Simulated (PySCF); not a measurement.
Gas-phase reaction: 3 C2HF3 + H2 = CF4 + 5 CHF

Method: PySCF energies plus ideal-gas RRHO corrections (1 bar). † marks an energy on the PBE0/def2-TZVP geometry and frequencies; other levels use their own. MP2 and CCSD(T) freeze the core. 6-31G* has spherical d functions here. All species are closed-shell singlets. B3LYP is the form with VWN-RPA correlation. CHF: computed as isolated molecules; such fragments, hydroxides, amides, oligomers or adducts are transient or little studied in the gas. MP2 isn't extrapolated to the basis-set limit; its ΔH°(298 K) is 1368.9 kJ in def2-SVP and 1371.6 kJ in def2-TZVPP. CCSD(T) isn't extrapolated to the basis-set limit; its ΔH°(298 K) is 1263.8 kJ in def2-SVP and 1262.5 kJ in def2-TZVPP. The harmonic model lacks anharmonicity and excited electronic states, which grow with temperature; levels with a mode under 35 cm⁻¹ are left out.

```
level                ΔE electronic, kJ  ΔH°(298 K), kJ  ΔS°(298 K), J/K  ΔG°(1600 K), kJ
-------------------  -----------------  --------------  ---------------  ---------------
B3LYP/6-31G*                      1372            1332              371              768
BLYP/def2-TZVP†                   1335            1295              372              728
CCSD(T)/def2-SVP†                 1304            1264              372              696
CCSD(T)/def2-TZVPP†               1303            1263              372              695
HF/6-31G*                         1123            1083              377              504
M06-2X/def2-TZVP†                 1370            1330              372              763
MP2/def2-TZVPP†                   1412            1372              372              804
PBE/def2-SVP                      1480            1441              368              883
LDA/def2-TZVP†                    1637            1597              372             1029
ωB97M-V/def2-TZVP†                1326            1286              372              719
ωB97X-V/def2-TZVP†                1342            1302              372              734
```
ΔH° is lowest at HF/6-31G* and highest at LDA/def2-TZVP†. No reference value is set beside these.
